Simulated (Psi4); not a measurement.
# C2H2ClO− (SMILES [O-]/C=C/Cl): B3LYP/6-31G(d) (spherical functions)

What is the energy change on altering one bond length of C2H2ClO− at B3LYP/6-31G* (spherical functions)? 

The results are computed with Psi4 1.11.

## Step 1: The molecule

C2H2ClO− has 6 atoms, charge -1, and is taken as a singlet. As SMILES, `[O-]/C=C/Cl`. The shape is that of a GFN2-xTB optimisation.

Bond lengths: O1–C2 1.257 Å, C2–C3 1.354 Å, C3–Cl4 1.757 Å, C2–H5 1.122 Å, C3–H6 1.076 Å. Angles: O1–C2–C3 126.6°, C2–C3–Cl4 120.7°, O1–C2–H5 118.6°, C3–C2–H5 114.8°, C2–C3–H6 126.7°, Cl4–C3–H6 112.6°.

## Step 2: Energy and gradient at B3LYP/6-31G(d) (spherical functions)

Input file c2h2clo.json:

```json
{
 "schema_name": "qcschema_input",
 "schema_version": 1,
 "molecule": {
  "schema_name": "qcschema_molecule",
  "schema_version": 2,
  "symbols": ["O", "C", "C", "Cl", "H", "H"],
  "geometry": [3.44145583, -0.13486975, 0.64745796, 1.31122427, -0.26941825, -0.393989, -0.94166943, 0.32208492, 0.66344505, -3.75891093, 0.02337591, -1.06915035, 1.20294296, -0.94136707, -2.40208757, -1.25504271, 1.00017535, 2.55432391],
  "molecular_charge": -1,
  "molecular_multiplicity": 1,
  "fix_symmetry": "c1"
 },
 "driver": "gradient",
 "model": {
  "method": "b3lyp",
  "basis": "6-31G*"
 },
 "keywords": {
  "puream": true,
  "e_convergence": 1e-09,
  "d_convergence": 1e-08,
  "scf_type": "pk",
  "dft_radial_points": 99,
  "dft_spherical_points": 590,
  "scf_properties": ["WIBERG_LOWDIN_INDICES", "MAYER_INDICES", "QUADRUPOLE"]
 }
}
```

Launch:

```sh
psi4 --qcschema c2h2clo.json -n 1 --memory 1600MB
```

stdout (excerpt; [...] marks lines left out):

```text
[...]
  Running in c1 symmetry.
[...]
  Nuclear repulsion =  133.728445394107808
[...]
  Multiplicity = 1
[...]
  Nalpha       = 20
  Nbeta        = 20
[...]
    Number of basis functions: 64
[...]
   @RKS iter   1:  -612.49898199792096   -1.20584e-01   1.22627e-02 DIIS/ADIIS
[...]
   @RKS iter  13:  -612.81556290029869    5.68434e-13   2.03235e-09 DIIS
[...]
    Orbital Energies [Eh]
    ---------------------
    Doubly Occupied:
       1A   -101.326846     2A    -18.851913     3A    -10.006096
       4A     -9.970333     5A     -9.258675     6A     -7.020684
       7A     -7.012939     8A     -7.012498     9A     -0.750211
      10A     -0.652007    11A     -0.474810    12A     -0.338899
      13A     -0.241818    14A     -0.212228    15A     -0.161928
      16A     -0.156312    17A     -0.116293    18A     -0.113566
      19A      0.000203    20A      0.038581
[...]
  @RKS Final Energy:  -612.81556290029869
   => Energetics <=
    Nuclear Repulsion Energy =            133.7284453941078084
    One-Electron Energy =               -1117.7296237922798809
    Two-Electron Energy =                 410.5197483150906805
    DFT Exchange-Correlation Energy =     -39.3341328172172808
    Empirical Dispersion Energy =           0.0000000000000000
    VV10 Nonlocal Energy =                  0.0000000000000000
    Total Energy =                       -612.8155629002988007
[...]
 Multipole Moments:
 ------------------------------------------------------------------------------------
     Multipole            Electronic (a.u.)      Nuclear  (a.u.)        Total (a.u.)
 ------------------------------------------------------------------------------------
 L = 1.  Multiply by 2.5417464519 to convert [e a0] to [Debye]
 Dipole X            :         -3.7526759            2.2812149           -1.4714611
 Dipole Y            :          0.0168549            0.0218063            0.0386612
 Dipole Z            :         -1.0860939            0.7518281           -0.3342659
 Magnitude           :                                                    1.5094456
 L = 2.  Multiply by 1.3450342976 to convert [e a0^2] to [Debye ang]
 Quadrupole XX       :       -361.8151234          323.7420253          -38.0730981
 Quadrupole XY       :         12.0615498          -11.8017720            0.2597778
[...]
  -Total Gradient:
     Atom            X                  Y                   Z
    ------   -----------------  -----------------  -----------------
       1       -0.015188162985     0.000170096129    -0.004031988057
       2       -0.017800650303     0.003780540470     0.005655821230
       3        0.011080824902    -0.005006941908    -0.011318533254
       4        0.020647204855     0.001714734997     0.011327442923
       5        0.002848386303     0.000809905040     0.003212646530
       6       -0.001585524854    -0.001469524235    -0.004848245655
[...]
```

The result, in JSON:

```text
{
 "driver": "gradient",
 "model": {
  "method": "b3lyp",
  "basis": "6-31G*"
 },
 "success": true,
 "return_result": [-0.015188162984973663, 0.00017009612949371936, -0.004031988057306146, -0.017800650302525145, 0.003780540469677504, 0.005655821230161284, 0.011080824902382574, -0.005006941907978048, -0.011318533254496804, 0.02064720485535322, 0.0017147349974750668, 0.011327442923417294, 0.002848386303340203, 0.0008099050400546676, 0.0032126465303629614, -0.0015855248538666315, -0.0014695242352935692, -0.004848245655133837],
 "properties": {
  "calcinfo_nbasis": 64,
  "calcinfo_nmo": 64,
  "calcinfo_nalpha": 20,
  "calcinfo_nbeta": 20,
  "calcinfo_natom": 6,
  "nuclear_repulsion_energy": 133.7284453941078,
  "return_energy": -612.8155629002987,
  "return_gradient": [-0.015188162984973663, 0.00017009612949371936, -0.004031988057306146, -0.017800650302525145, 0.003780540469677504, 0.005655821230161284, 0.011080824902382574, -0.005006941907978048, -0.011318533254496804, 0.02064720485535322, 0.0017147349974750668, 0.011327442923417294, 0.002848386303340203, 0.0008099050400546676, 0.0032126465303629614, -0.0015855248538666315, -0.0014695242352935692, -0.004848245655133837],
  "scf_one_electron_energy": -1117.7296237922799,
  "scf_two_electron_energy": 410.5197483150907,
  "scf_xc_energy": -39.33413281721728,
  "scf_dipole_moment": [-1.4714610785423385, 0.038661165413698434, -0.33426588336004537],
  "scf_total_energy": -612.8155629002987,
  "scf_total_gradient": [-0.015188162984973663, 0.00017009612949371936, -0.004031988057306146, -0.017800650302525145, 0.003780540469677504, 0.005655821230161284, 0.011080824902382574, -0.005006941907978048, -0.011318533254496804, 0.02064720485535322, 0.0017147349974750668, 0.011327442923417294, 0.002848386303340203, 0.0008099050400546676, 0.0032126465303629614, -0.0015855248538666315, -0.0014695242352935692, -0.004848245655133837],
  "scf_iterations": 13
 }
}
```

It took 20 s on 1 thread of Intel Xeon Platinum 8375C at 2.90GHz (Ice Lake), shared host; peak memory 0.78 GiB.

## Step 3: The distorted shape, same level

Input file c2h2clo.in:

```
memory 1600 mb

molecule m {
  -1 1
  O      1.866978     0.213084     1.192701
  C      0.739708     0.141884     0.641591
  C     -0.452472     0.454894     1.201161
  Cl    -1.943292     0.296824     0.284311
  H      0.636570    -0.498150    -1.271130
  H     -0.618302     0.813724     2.201771
  symmetry c1
  no_reorient
  no_com
}

set basis 6-31G*
set reference rks
set puream true
set e_convergence 1e-09
set d_convergence 1e-08
set scf_type pk
set dft_radial_points 99
set dft_spherical_points 590

e, wfn = gradient('b3lyp', return_wfn=True)
oeprop(wfn, 'QUADRUPOLE', 'MULLIKEN_CHARGES', 'LOWDIN_CHARGES', title='B3LYP')
```

Launch:

```sh
psi4 -i c2h2clo.in -o c2h2clo.out -n 1
```

c2h2clo.out (excerpt; [...] marks lines left out):

```text
[...]
  Running in c1 symmetry.
[...]
  Nuclear repulsion =  131.079667662671653
[...]
  Multiplicity = 1
[...]
  Nalpha       = 20
  Nbeta        = 20
[...]
    Number of basis functions: 64
[...]
   @RKS iter   1:  -612.32737337067988   -1.65387e-01   1.29181e-02 ADIIS/DIIS
[...]
   @RKS iter  13:  -612.72994133635484   -6.82121e-13   3.45247e-09 DIIS
[...]
  @RKS Final Energy:  -612.72994133635484
   => Energetics <=
    Nuclear Repulsion Energy =            131.0796676626716533
    One-Electron Energy =               -1111.4612686606117222
    Two-Electron Energy =                 406.8330424325825447
    DFT Exchange-Correlation Energy =     -39.1813827709974305
    Empirical Dispersion Energy =           0.0000000000000000
    VV10 Nonlocal Energy =                  0.0000000000000000
    Total Energy =                       -612.7299413363549547
[...]
  -Total Gradient:
     Atom            X                  Y                   Z
    ------   -----------------  -----------------  -----------------
       1        0.028377129814     0.007965041539     0.032072955012
       2       -0.050226624547     0.001225093616    -0.011683314746
       3        0.010686247969     0.006576059026     0.022604415755
       4        0.016228182532    -0.000171680334     0.004422720177
       5        0.000131693108    -0.014719472498    -0.043244579669
       6       -0.005193550337    -0.000876578161    -0.004175778752
[...]
 Multipole Moments:
 ------------------------------------------------------------------------------------
     Multipole            Electronic (a.u.)      Nuclear  (a.u.)        Total (a.u.)
 ------------------------------------------------------------------------------------
 L = 1.  Multiply by 2.5417464519 to convert [e a0] to [Debye]
 Dipole X            :         30.2875359          -30.9130017           -0.6254658
 Dipole Y            :        -20.1973492           20.1197667           -0.0775826
 Dipole Z            :        -50.2376270           49.8170508           -0.4205762
 Magnitude           :                                                    0.7577010
 L = 2.  Multiply by 1.3450342976 to convert [e a0^2] to [Debye ang]
 Quadrupole XX       :       -382.2481400          347.7584748          -34.4896652
 Quadrupole XY       :         29.0977526          -28.7426466            0.3551061
[...]
```

It took 15 s on 1 thread of Intel Xeon Platinum 8375C at 2.90GHz (Ice Lake), shared host; peak memory 0.78 GiB.

## Step 4: Results

At B3LYP/6-31G* (spherical functions):

```
                                                         quantity          value
                                        first shape: total energy  -612.81556 Eh
                                         first shape: HOMO energy        1.05 eV
                                         first shape: LUMO energy        6.86 eV
                                       first shape: HOMO–LUMO gap        5.81 eV
                            first shape: largest force on an atom     1.214 eV/Å
                                    distorted shape: total energy  -612.72994 Eh
                                     distorted shape: HOMO energy        0.07 eV
                                     distorted shape: LUMO energy        4.40 eV
                                   distorted shape: HOMO–LUMO gap        4.33 eV
                        distorted shape: largest force on an atom     2.652 eV/Å
energy change with the C2–H5 bond stretched from 1.122 to 2.020 Å       2.330 eV
```

What this shows: One bond (distorted shape) is far stretched, which a spin-restricted single reference describes badly; a broken-symmetry solution may lie lower. With the C2–H5 bond stretched from 1.122 to 2.020 Å the energy rises by 2.33 eV (225 kJ/mol). The first shape isn't relaxed at this level, so the change isn't measured from a minimum. A restricted reference can't describe the breaking bond well at this length. The largest force (first shape) is 1.21 eV/Å: the shape isn't a stationary point for this species at this level. The HOMO of this anion lies above zero, so its frontier levels hang on the basis. The HOMO (first shape) lies at positive energy, 1.05 eV: either the electron is unbound or self-interaction and a compact basis push the level up; values depend on the basis. The HOMO (distorted shape) lies at positive energy, 0.07 eV: either the electron is unbound or self-interaction and a compact basis push the level up; values depend on the basis.
